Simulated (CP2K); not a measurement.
# PBE0/TZV2P-MOLOPT-PBE0-GTH (core potential) run of BPH6 (SMILES [BH3-][PH3+]), part 2 of 2

CP2K 2026.2. The steps go on from the part before.

### 3 The distorted shape

Input file mol.inp:

```
&GLOBAL
    PROJECT mol
    RUN_TYPE ENERGY
    PRINT_LEVEL MEDIUM
&END GLOBAL

&FORCE_EVAL
    METHOD Quickstep
    &DFT
        BASIS_SET_FILE_NAME BASIS_MOLOPT_UZH
        BASIS_SET_FILE_NAME BASIS_ADMM_UZH
        POTENTIAL_FILE_NAME POTENTIAL_UZH
        CHARGE 0
        MULTIPLICITY 1
        &QS
            METHOD GPW
            EPS_DEFAULT 1.0E-10
        &END QS
        &MGRID
            CUTOFF 400
            REL_CUTOFF 50
            NGRIDS 4
        &END MGRID
        &POISSON
            PERIODIC NONE
            POISSON_SOLVER WAVELET
        &END POISSON
        &SCF
            SCF_GUESS ATOMIC
            EPS_SCF 1.0E-06
            MAX_SCF 40
            &OT ON
                MINIMIZER CG
                PRECONDITIONER FULL_SINGLE_INVERSE
            &END OT
            &OUTER_SCF
                EPS_SCF 1.0E-06
                MAX_SCF 8
            &END OUTER_SCF
        &END SCF
        &XC
            &XC_FUNCTIONAL
                &PBE
                    SCALE_X 0.75
                    SCALE_C 1.0
                &END PBE
            &END XC_FUNCTIONAL
            &HF
                FRACTION 0.25
                &SCREENING
                    EPS_SCHWARZ 1.0E-09
                    SCREEN_ON_INITIAL_P F
                &END SCREENING
                &INTERACTION_POTENTIAL
                    POTENTIAL_TYPE COULOMB
                &END INTERACTION_POTENTIAL
                &MEMORY
                    MAX_MEMORY 1050
                &END MEMORY
            &END HF
        &END XC
        &AUXILIARY_DENSITY_MATRIX_METHOD
            ADMM_TYPE ADMMS
            EXCH_CORRECTION_FUNC PBEX
        &END AUXILIARY_DENSITY_MATRIX_METHOD
        &PRINT
            &MOMENTS
                PERIODIC F
                REFERENCE COM
                MAX_MOMENT 1
            &END MOMENTS
            &MO_CUBES
                NLUMO 3
                NHOMO -1
                WRITE_CUBE F
            &END MO_CUBES
            &HIRSHFELD OFF
            &END HIRSHFELD
        &END PRINT
    &END DFT
    &SUBSYS
        &CELL
            ABC [angstrom] 13.5 13.5 13.5
            PERIODIC NONE
        &END CELL
        &COORD
            SCALED T
            B    0.45400370   0.50878911   0.42893333
            P    0.52733704   0.47850763   0.54609630
            H    0.36975926   0.51737430   0.45811111
            H    0.46795185   0.43787059   0.37604444
            H    0.50220941   0.60768496   0.39080978
            H    0.52621852   0.54793726   0.62395556
            H    0.63024074   0.46378911   0.53716296
            H    0.50180370   0.39231504   0.59905185
        &END COORD
        &KIND B
            BASIS_SET ORB TZV2P-MOLOPT-PBE0-GTH-q3
            BASIS_SET AUX_FIT admm-tzp-q3
            POTENTIAL GTH-PBE0-q3
        &END KIND
        &KIND P
            BASIS_SET ORB TZV2P-MOLOPT-PBE0-GTH-q5
            BASIS_SET AUX_FIT admm-tzp-q5
            POTENTIAL GTH-PBE0-q5
        &END KIND
        &KIND H
            BASIS_SET ORB TZV2P-MOLOPT-PBE0-GTH-q1
            BASIS_SET AUX_FIT admm-tzp-q1
            POTENTIAL GTH-PBE0-q1
        &END KIND
    &END SUBSYS
&END FORCE_EVAL
```

On the command line:

```console
$ OMP_NUM_THREADS=1 cp2k.psmp mol.inp > mol.out
```

What it wrote:

```text
CP2K| version string:                                       CP2K version 2026.2
 CP2K| Input file name                                                   mol.inp

 GLOBAL| Basis set file name                                    BASIS_MOLOPT_UZH
 GLOBAL| Potential file name                                       POTENTIAL_UZH
 GLOBAL| Coordinate file name                                      __STD_INPUT__
 GLOBAL| Method name                                                        CP2K
 GLOBAL| Project name                                                        mol
 GLOBAL| Run type                                                         ENERGY
 GLOBAL| FFT library                                                       FFTW3
 GLOBAL| Diagonalization library                                       ScaLAPACK
 GLOBAL| Global print level                                               MEDIUM
 GLOBAL| Total number of message passing processes                             1
 GLOBAL| Number of threads for this process                                    1
 GLOBAL| CPU model name                                                  UNKNOWN

 CELL| Volume [angstrom^3]:                                          2460.375000
 CELL| Vector a [angstrom]:      13.500     0.000     0.000   |a| =    13.500000
 CELL| Vector b [angstrom]:       0.000    13.500     0.000   |b| =    13.500000
 CELL| Vector c [angstrom]:       0.000     0.000    13.500   |c| =    13.500000
 CELL| Angle (b,c), alpha [degree]:                                    90.000000
 CELL| Angle (a,c), beta  [degree]:                                    90.000000
 CELL| Angle (a,b), gamma [degree]:                                    90.000000
 CELL| Numerically orthorhombic:                                             YES
 CELL| Periodicity                                                          NONE

 GENERATE|  Preliminary Number of Bonds generated:                             0
 GENERATE|  Achieved consistency in connectivity generation.

 DFT| Spin restricted Kohn-Sham (RKS) calculation                            RKS
 DFT| Multiplicity                                                             1
 DFT| Number of spin states                                                    1
 DFT| Charge                                                                   0
 DFT| Self-interaction correction (SIC)                                       NO
 DFT| Cutoffs: density                                              1.000000E-10
 DFT|          gradient                                             1.000000E-10
 DFT|          tau                                                  1.000000E-10
 DFT|          cutoff_smoothing_range                               0.000000E+00
 DFT| XC density smoothing                                                  NONE
 DFT| XC derivatives                                                          PW

 FUNCTIONAL| PBE:

 QS| Method:                                                                 GPW
 QS| Density plane wave grid type                        NON-SPHERICAL FULLSPACE
 QS| Number of grid levels:                                                    4
 QS| Density cutoff [a.u.]:                                                200.0
 QS| Multi grid cutoff [a.u.]: 1) grid level                               200.0
 QS|                           2) grid level                                66.7
 QS|                           3) grid level                                22.2
 QS|                           4) grid level                                 7.4
 QS| Grid level progression factor:                                          3.0
 QS| Relative density cutoff [a.u.]:                                        25.0
 QS| Interaction thresholds: eps_pgf_orb:                                1.0E-05
 QS|                         eps_filter_matrix:                          0.0E+00
 QS|                         eps_core_charge:                            1.0E-12
 QS|                         eps_rho_gspace:                             1.0E-10
 QS|                         eps_rho_rspace:                             1.0E-10
 QS|                         eps_gvg_rspace:                             1.0E-05
 QS|                         eps_ppl:                                    1.0E-02
 QS|                         eps_ppnl:                                   1.0E-07

 ADMM| Specific ADMM type specified                                        ADMMS
 ADMM| Density matrix purification method                                   NONE
 ADMM| Orbital projection with charge constrain
 ADMM| Use Merlot (2014) scaling model
 ADMM| eps_filter                                                0.000000000
 ADMM| Exchange functional in correction term                               PBEX

 ATOMIC KIND INFORMATION

  1. Atomic kind: B                                     Number of atoms:       1

     Orbital Basis Set                                  TZV2P-MOLOPT-PBE0-GTH-q3

       Number of orbital shell sets:                                           1
       Number of orbital shells:                                               9
       Number of primitive Cartesian functions:                                5
       Number of Cartesian basis functions:                                   34
       Number of spherical basis functions:                                   29
       Norm type:                                                              2

     Auxiliary Fit Basis Set                                         admm-tzp-q3

[... 151 lines left out ...]
 Extrapolation method: initial_guess

 Atomic guess: The first density matrix is obtained in terms of atomic orbitals
               and electronic configurations assigned to each atomic kind

 [... atomic calculations of the guess ...]

 Re-scaling the density matrix to get the right number of electrons
                  # Electrons              Trace(P)               Scaling factor
                           14                14.000                        1.000

 Number of electrons:                                                         14
 Number of occupied orbitals:                                                  7
 Number of molecular orbitals:                                                 7

 Number of orbital functions:                                                142
 Number of independent orbital functions:                                    142

 SCF WAVEFUNCTION OPTIMIZATION

  ----------------------------------- OT ---------------------------------------
  Minimizer      : CG                  : conjugate gradient
  Preconditioner : FULL_SINGLE_INVERSE : inversion of
                                         H + eS - 2*(Sc)(c^T*H*c+const)(Sc)^T
  Precond_solver : DEFAULT
  Line search    : 2PNT                : 2 energies, one gradient
  stepsize       :    0.08000000                  energy_gap     :    0.08000000
  eps_taylor     :   0.10000E-15                  max_taylor     :             4
  ----------------------------------- OT ---------------------------------------

  Step     Update method      Time    Convergence         Total energy    Change
  ------------------------------------------------------------------------------

     1 OT CG       0.80E-01    9.1     0.13779185       -11.8043006427 -1.18E+01
     - OT LS       0.86E-01    4.6                      -12.6108725366
     2 OT CG       0.86E-01    7.5     0.08429566       -12.6120364276 -8.08E-01
[... 33 lines of this table left out ...]
    19 OT CG       0.10E+00    7.4     0.00000045       -12.9340939720 -5.63E-11

  *** SCF run converged in    19 steps ***

  Electronic density on regular grids:        -14.0000000000        0.0000000000
  Core density on regular grids:               13.9999999984       -0.0000000016
  Total charge density on r-space grids:       -0.0000000016
  Total charge density g-space grids:          -0.0000000016

  Overlap energy of the core charge distribution:               0.00000094904295
  Self energy of the core charge distribution:                -31.90149909471371
  Core Hamiltonian energy:                                      8.41624385491297
  Hartree energy:                                              15.35799177578079
  Exchange-correlation energy:                                 -3.70506218701986
  Hartree-Fock Exchange energy:                                -1.10176926999174

  Total energy:                                               -12.93409397198862

  outer SCF iter =    1 RMS gradient =   0.45E-06 energy =        -12.9340939720
  outer SCF loop converged in   1 iterations or   37 steps

 !-----------------------------------------------------------------------------!
                     Mulliken Population Analysis

 #  Atom  Element  Kind  Atomic population                           Net charge
       1     B        1          3.186092                             -0.186092
       2     P        2          4.722413                              0.277587
       3     H        3          1.049956                             -0.049956
[... 4 lines of this table left out ...]
       8     H        3          0.984700                              0.015300
 # Total charge                             14.000000                  0.000000

 !-----------------------------------------------------------------------------!

 ELECTRIC/MAGNETIC MOMENTS
  Reference Point [Bohr]             12.94106122     12.43352459     13.09938960
  Charges
    Electronic=    -14.00000000    Core=    14.00000000    Total=     0.00000000
  Dipoles are based on the traditional operator.
  Dipole moment [Debye]
    X=  0.1922476E+01 Y= -0.1338819E+01 Z=  0.3599726E+01  Total=      4.2949247

  Eigenvalues of the occupied subspace spin            1
 ---------------------------------------------
      -0.72810001     -0.51709460     -0.45410850     -0.45345891
      -0.33544242     -0.32404862     -0.28429933
 Fermi Energy [eV] :   -7.736178

  Using OT eigensolver for additional unoccupied orbitals spin            1
  Lowest Eigenvalues of the unoccupied subspace spin            1
 -----------------------------------------------------
 OT| Eigensolver reached convergence in 95 iterations
       0.01930909      0.02478097      0.04936902

 HOMO - LUMO gap [eV] :    8.261605

 ENERGY| Total FORCE_EVAL ( QS ) energy [hartree]            -12.934093971988617

 MEMORY| Estimated peak process memory [MiB]                                2128

 -------------------------------------------------------------------------------
 ----                             MULTIGRID INFO                            ----
 -------------------------------------------------------------------------------
 count for grid        1:          17516          cutoff [a.u.]          200.00
 count for grid        2:          18436          cutoff [a.u.]           66.67
 count for grid        3:          13367          cutoff [a.u.]           22.22
 count for grid        4:           4443          cutoff [a.u.]            7.41
 total gridlevel count  :          53762

 -------------------------------------------------------------------------------
 -                                                                             -
 -                                T I M I N G                                  -
 -                                                                             -
 -------------------------------------------------------------------------------
 SUBROUTINE                       CALLS  ASD         SELF TIME        TOTAL TIME
                                MAXIMUM       AVERAGE  MAXIMUM  AVERAGE  MAXIMUM
 CP2K                                 1  1.0    0.395    0.395  229.348  229.348
 qs_energies                          1  2.0    0.000    0.000  227.549  227.549
 scf_env_do_scf                       1  3.0    0.000    0.000  226.297  226.297
 scf_env_do_scf_inner_loop           37  4.0    0.003    0.003  217.154  217.154
 qs_ks_update_qs_env                 38  5.0    0.000    0.000  206.938  206.938
 rebuild_ks_matrix                   37  6.0    0.000    0.000  206.935  206.935
 qs_ks_build_kohn_sham_matrix        37  7.0    0.005    0.005  206.935  206.935
 fft_wrap_pw1pw2                    995 10.6    0.017    0.017  136.395  136.395
 fft_wrap_pw1pw2_200                656 11.8   17.113   17.113  133.512  133.512
 qs_vxc_create                       74  8.0    0.002    0.002  118.534  118.534
 xc_vxc_pw_create                    38  9.0    1.400    1.400   80.713   80.713
 xc_rho_set_and_dset_create          74 10.0    1.796    1.796   78.351   78.351
 xc_pw_derive                       336 11.0    0.004    0.004   72.111   72.111
 fft3d_s                            996 12.5   71.159   71.159   71.166   71.166
 pw_poisson_solve                    37  8.0    4.613    4.613   50.519   50.519
 -------------------------------------------------------------------------------

 -------------------------------------------------------------------------------
```

Wall time 3.8 min (1 thread of Arm Neoverse V2, shared host); peak memory 2.3 GiB.

### 4 Outcome

The summary covers parts 1 to 2.

At PBE0/TZV2P-MOLOPT-PBE0-GTH (core potential):

```
                                                         quantity         value
                                        first shape: total energy  -12.96494 Eh
                                       first shape: dipole moment        4.05 D
                                         first shape: HOMO energy      -8.59 eV
                                         first shape: LUMO energy       0.78 eV
                                       first shape: HOMO–LUMO gap       9.37 eV
                                    distorted shape: total energy  -12.93409 Eh
                                   distorted shape: dipole moment        4.29 D
                                     distorted shape: HOMO energy      -7.74 eV
                                     distorted shape: LUMO energy       0.53 eV
                                   distorted shape: HOMO–LUMO gap       8.26 eV
energy change with the B1–H5 bond stretched from 1.209 to 1.572 Å      0.839 eV
```

**Reading.** With the B1–H5 bond stretched from 1.209 to 1.572 Å the energy rises by 0.84 eV (81.0 kJ/mol).
